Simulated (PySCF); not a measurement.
**Worked example: correlation energy of HC–CH, singlet**

Geometry: a point of a bend scan, not a stationary point.

```xyz
4

C    -0.5044    0.0000    0.4020
C     0.3823    0.0000   -0.4020
H     0.2843    0.0000    1.1172
H     1.1710    0.0000   -1.1172
```

Basis 6-31G; PySCF 2.14.0. Correlated methods freeze the noble-gas cores, which leaves 10 electrons in 20 orbitals. R marks a restricted (for open shells ROHF) determinant.

Full CI isn't at hand for all of this; RCCSDT(Q) serves as the reference, and is uncertain by about the last step of the cluster series.

| level | total energy (hartree) |
| --- | --- |
| RHF | -76.691388 |
| RMP2 | -76.869360 |
| RCCSD | -76.887843 |
| RCCSD(T) | -76.895465 |
| RCCSDT | -76.895813 |
| RCCSDT(Q) | -76.896735 |

Problem. What is the correlation energy at RCCSDT(Q), and what share of it do RMP2 and RCCSD(T) recover?

Solution. E(corr) = -76.896735 − (-76.691388) = -0.205347 hartree = -5.588 eV. RMP2: -0.177972 / -0.205347 = 86.67 %. RCCSD(T): -0.204077 / -0.205347 = 99.38 %.

Problem. By how many kcal/mol does RCCSD(T) miss RCCSDT(Q) (1 hartree = 627.509 kcal/mol), and which steps make up the rest?

Solution. -76.895465 − (-76.896735) = 0.001270 hartree = 0.80 kcal/mol. Steps: RCCSDT − RCCSD(T) = -0.22, RCCSDT(Q) − RCCSDT = -0.58 kcal/mol. That is within 1 kcal/mol of the reference in this basis, which itself misses far more of the correlation at the basis-set limit.

Run times: 11 timed runs behind this (inputs of 4 atoms) took 0.18 to 8.7 s of wall time each (median 1 s), on one thread of Arm Neoverse V2. Among them: CCSD(T)/6-31G, 0.18 s; CCSDT(Q)/6-31G, 4.5 s. This isn't a like-for-like benchmark. The hosts were shared, so the times are rough.
